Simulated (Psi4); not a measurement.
**CHF2O (SMILES [O]C(F)F): USCAN/cc-pVTZ (sweep point 4)**

What is the vertical doublet–quartet gap of CHF2O at USCAN/cc-pVTZ (sweep point 4)? Input form: a Python script.

The calculation is run with Psi4 1.11.

4 further runs of the same task are left out: 4 set aside as unsound or not needed.

## Step 1: The molecule

CHF2O: 5 atoms, total charge 0, spin state doublet. SMILES: `[O]C(F)F`. The coordinates come from a PBE0-D4/def2-TZVP relaxation.

Bond lengths: O1–C2 1.320 Å, C2–F3 1.347 Å, C2–F4 1.347 Å, C2–H5 1.113 Å. Angles: O1–C2–F3 113.9°, O1–C2–F4 113.9°, F3–C2–F4 106.7°, O1–C2–H5 103.3°, F3–C2–H5 109.5°, F4–C2–H5 109.5°.

## Step 2: The energy at USCAN/cc-pVTZ (sweep point 4)

File job.py:

```python
import psi4

psi4.set_memory(1600000000)
psi4.set_num_threads(1)
psi4.core.set_output_file('run.log', False)

molecule = psi4.geometry("""
0 2
O     -0.541600    -0.387700     1.137900
C      0.011000     0.001200     0.004100
F      1.102700    -0.708000    -0.342800
F     -0.825400    -0.034200    -1.051500
H      0.303300     1.055000     0.210800
units angstrom
symmetry c1
""")

psi4.set_options({
    'reference': 'uks',
    'puream': True,
    'scf_type': 'pk',
    'dft_radial_points': 50,
    'dft_spherical_points': 194,
    'maxiter': 150,
})

E, wfn = psi4.energy("scan/cc-pVTZ", molecule=molecule, return_wfn=True)
print(f'scan/cc-pVTZ energy: {E:.10f} Eh')
```

Launch:

```bash
$ python job.py
```

run.log:

```text
[...]
  Running in c1 symmetry.
[...]
  Nuclear repulsion =  125.371685221319382
[...]
  Multiplicity = 2
[...]
  Nalpha       = 17
  Nbeta        = 16
[...]
    Number of basis functions: 134
[...]
   @UKS iter   1:  -313.47966330071745   -2.44908e-01   3.72008e-03 DIIS/ADIIS
[...]
   @UKS iter  10:  -313.57447671887508   -1.10798e-08   1.89653e-07 DIIS
[...]
   @S^2 Observed:                7.551958927E-01
[...]
    Orbital Energies [Eh]
    ---------------------
    Alpha Occupied:
       1A    -24.549920     2A    -24.549903     3A    -19.064920
       4A    -10.278528     5A     -1.255268     6A     -1.187469
       7A     -1.064310     8A     -0.664588     9A     -0.572610
      10A     -0.548828    11A     -0.515001    12A     -0.427583
      13A     -0.409663    14A     -0.393099    15A     -0.386627
      16A     -0.351092    17A     -0.335754
    Alpha Virtual:
      18A      0.055351    19A      0.112859    20A      0.132534
      21A      0.172794    22A      0.266570    23A      0.287121
      24A      0.309421    25A      0.377833    26A      0.435464
[...]
  @UKS Final Energy:  -313.57447671887508
   => Energetics <=
    Nuclear Repulsion Energy =            125.3716852213193818
    One-Electron Energy =                -682.6284061412420670
    Two-Electron Energy =                 278.8756062062460614
    DFT Exchange-Correlation Energy =     -35.1933620051984235
    Empirical Dispersion Energy =           0.0000000000000000
    VV10 Nonlocal Energy =                  0.0000000000000000
    Total Energy =                       -313.5744767188750757
[...]
 Multipole Moments:
 ------------------------------------------------------------------------------------
     Multipole            Electronic (a.u.)      Nuclear  (a.u.)        Total (a.u.)
 ------------------------------------------------------------------------------------
 L = 1.  Multiply by 2.5417464519 to convert [e a0] to [Debye]
 Dipole X            :          0.1746904           -0.0215411            0.1531493
 Dipole Y            :         -0.8744464            1.4163384            0.5418920
 Dipole Z            :         -1.3069171            1.4052524            0.0983353
 Magnitude           :                                                    0.5716393
[...]
```

The script printed:

```text
scan/cc-pVTZ energy: -313.5744767189 Eh
```

Run time: 14 s. Hardware: 1 thread of Intel Xeon 6975P-C (Granite Rapids), shared host; peak memory 0.93 GiB.

## Step 3: The quartet

File run.py:

```python
import psi4

psi4.set_memory(1600000000)
psi4.set_num_threads(1)
psi4.core.set_output_file('run.log', False)

mol = psi4.geometry("""
0 4
O     -0.541600    -0.387700     1.137900
C      0.011000     0.001200     0.004100
F      1.102700    -0.708000    -0.342800
F     -0.825400    -0.034200    -1.051500
H      0.303300     1.055000     0.210800
symmetry c1
""")

psi4.set_options({
    'reference': 'uks',
    'puream': True,
    'scf_type': 'pk',
    'dft_radial_points': 50,
    'dft_spherical_points': 194,
    'maxiter': 150,
})

e_tot = psi4.energy("scan/cc-pVTZ", molecule=mol)
print(f'total energy {e_tot:.8f} hartree = {e_tot * 27.211386:.5f} eV')
```

Launch:

```bash
$ python run.py
```

run.log:

```text
[...]
  Running in c1 symmetry.
[...]
  Nuclear repulsion =  125.371685221319382
[...]
  Multiplicity = 4
[...]
  Nalpha       = 18
  Nbeta        = 15
[...]
    Number of basis functions: 134
[...]
   @UKS iter   1:  -313.17068899155908    6.40667e-02   2.32304e-03 DIIS/ADIIS
[...]
   @UKS iter  11:  -313.22477767790582   -8.88544e-08   6.42060e-07 DIIS
[...]
   @S^2 Observed:                3.759409357E+00
[...]
    Orbital Energies [Eh]
    ---------------------
    Alpha Occupied:
       1A    -24.642591     2A    -24.642516     3A    -19.225008
       4A    -10.316658     5A     -1.336660     6A     -1.267869
       7A     -1.200202     8A     -0.748524     9A     -0.645169
      10A     -0.642999    11A     -0.623312    12A     -0.540791
      13A     -0.513615    14A     -0.481716    15A     -0.478551
      16A     -0.456180    17A     -0.431903    18A     -0.013252
    Alpha Virtual:
      19A      0.036993    20A      0.066349    21A      0.097236
      22A      0.192274    23A      0.227627    24A      0.241063
      25A      0.315235    26A      0.362381    27A      0.454975
[...]
  @UKS Final Energy:  -313.22477767790582
   => Energetics <=
    Nuclear Repulsion Energy =            125.3716852213193818
    One-Electron Energy =                -679.5767864719286990
    Two-Electron Energy =                 276.0074229906672372
    DFT Exchange-Correlation Energy =     -35.0270994179636972
    Empirical Dispersion Energy =           0.0000000000000000
    VV10 Nonlocal Energy =                  0.0000000000000000
    Total Energy =                       -313.2247776779058199
[...]
 Multipole Moments:
 ------------------------------------------------------------------------------------
     Multipole            Electronic (a.u.)      Nuclear  (a.u.)        Total (a.u.)
 ------------------------------------------------------------------------------------
 L = 1.  Multiply by 2.5417464519 to convert [e a0] to [Debye]
 Dipole X            :         -0.5681136           -0.0215411           -0.5896547
 Dipole Y            :         -3.1073626            1.4163384           -1.6910242
 Dipole Z            :         -1.4090367            1.4052524           -0.0037843
 Magnitude           :                                                    1.7908852
[...]
```

Standard output:

```text
total energy -313.22477768 hartree = -8523.28033 eV
```

Wall time 15 s (1 thread of Intel Xeon 6975P-C (Granite Rapids), shared host); peak memory 0.93 GiB.

## Step 4: Summary of results

Level: USCAN/cc-pVTZ (sweep point 4).

| quantity | value |
| --- | --- |
| doublet: total energy | -313.57448 Eh |
| doublet: dipole moment | 1.45 D |
| doublet: HOMO energy (highest over α and β) | -8.54 eV |
| doublet: LUMO energy (lowest over α and β) | -6.30 eV |
| doublet: ⟨S²⟩ | 0.755 |
| quartet: total energy | -313.22478 Eh |
| quartet: dipole moment | 4.55 D |
| quartet: HOMO energy (highest over α and β) | -0.36 eV |
| quartet: ⟨S²⟩ | 3.759 |
| vertical energy of the quartet above the doublet | 9.516 eV |

**Reading.** At this shape the quartet lies 9.52 eV (918 kJ/mol) above the doublet.
